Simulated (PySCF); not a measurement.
Species: C4H8O2.
Geometry (GFN2-xTB, Å), atoms numbered from 1 in this order:
```xyz
14
C4H8O2 angstrom
C     -2.237    0.213   -0.598
C     -1.076   -0.531    0.046
C      0.246    0.155   -0.212
O      0.408    1.163   -0.843
O      1.249   -0.523    0.369
C      2.551    0.021    0.203
H     -2.093    0.278   -1.673
H     -2.299    1.225   -0.206
H     -3.174   -0.301   -0.397
H     -1.003   -1.550   -0.339
H     -1.208   -0.602    1.128
H      3.229   -0.647    0.728
H      2.598    1.027    0.625
H      2.808    0.072   -0.857
```

Method: PBE0/pcSseg-1 in PySCF (dipole) on a GFN2-xTB geometry, gas phase.

Take the most abundant isotopes and a rigid rotor. The values belong to one conformer with, in the numbering `[CH3:1][CH2:2][C:3](=[O:4])[O:5][CH3:6]`, C1–C2–C3–O4 0°, C2–C3–O5–C6 180°.

Problem. Give the principal moments of inertia and the rotational constants in MHz.

Solution. Ia = 52.69, Ib = 233.66, Ic = 276.95 u·Å²; 505379 MHz·u·Å²/I gives A = 9591, B = 2163, C = 1825 MHz.

Problem. What kind of rotor is it?

Solution. A near-prolate asymmetric top. Ray's parameter κ = (2B − A − C)/(A − C) = -0.913; −1 is the prolate and +1 the oblate limit.

Problem. Is it planar, by Δ = Ic − Ia − Ib?

Solution. Not planar: Δ = Ic − Ia − Ib = -9.41 u·Å². For a rigid frame Δ = −2 Σ m c², so Σ m c² = 4.71 u·Å² lies off the ab plane, practically all of it from hydrogen. The atom farthest from that plane is 0.89 Å away.

Problem. Give the other two planar moments, Paa and Pbb, and the rms extents of the mass along the axes.

Solution. Paa = Σ m a² = (Ib + Ic − Ia)/2 = 228.96 and Pbb = Σ m b² = (Ia + Ic − Ib)/2 = 47.99 u·Å². With the mass M = 88.05 u, the rms extents √(P/M) along a, b and c are 1.61, 0.74, 0.23 Å.

Problem. Which types of transition are allowed, and where do some lines up to J = 2 fall?

Solution. The dipole components are |μa| = 0.59 D, |μb| = 1.65 D, |μc| = 0.00 D; the mirror of this Cs structure is the ab plane, so μc vanishes by symmetry and there are no c-type lines. Intensities carry the squares of the components, which stand as 0.13 : 1.00 (a : b). Some lines, for components of 0.1 D or more:

| type | branch | J(Ka,Kc) | MHz | lower level (cm⁻¹) |
| --- | --- | --- | --- | --- |
| a | Q | 1(1,0) ← 1(1,1) | 338 | 0.381 |
| b | R | 2(0,2) ← 1(1,1) | 536 | 0.381 |
| a | Q | 2(1,1) ← 2(1,2) | 1014 | 0.636 |
| a | R | 1(0,1) ← 0(0,0) | 3988 | 0.000 |
| a | R | 2(1,2) ← 1(1,1) | 7637 | 0.381 |
| b | Q | 1(1,0) ← 1(0,1) | 7766 | 0.133 |
| a | R | 2(0,2) ← 1(0,1) | 7964 | 0.133 |
| b | Q | 2(1,1) ← 2(0,2) | 8115 | 0.399 |
| b | R | 1(1,1) ← 0(0,0) | 11415 | 0.000 |
| b | R | 2(1,2) ← 1(0,1) | 15065 | 0.133 |
| b | Q | 2(2,0) ← 2(1,1) | 22295 | 0.669 |
| b | R | 2(2,1) ← 1(1,0) | 30597 | 0.392 |
| b | R | 2(2,0) ← 1(1,1) | 30946 | 0.381 |

Problem. Estimate the classical rotational partition function at 25 K, 50 K and 298.15 K.

Solution. Point group Cs, symmetry number σ = 1; q = (√π/σ)·√((kT/h)³/(ABC)), k/h = 20836.6 MHz/K: 3430 at 25 K, 9690 at 50 K, 141000 at 298.15 K.

Whether it is a minimum is left open (no frequencies). No vibrational averaging or centrifugal distortion is included, and the geometry carries the error of its method. A rigid rotor knows nothing of internal rotation, which can split or shift real lines.

Hardware: one thread, x86-64 server, no GPU, shared host. Cost: 8.8 s of wall time. This is the PBE0/pcSseg-1 job that gave the dipole, with the shieldings it also computed.
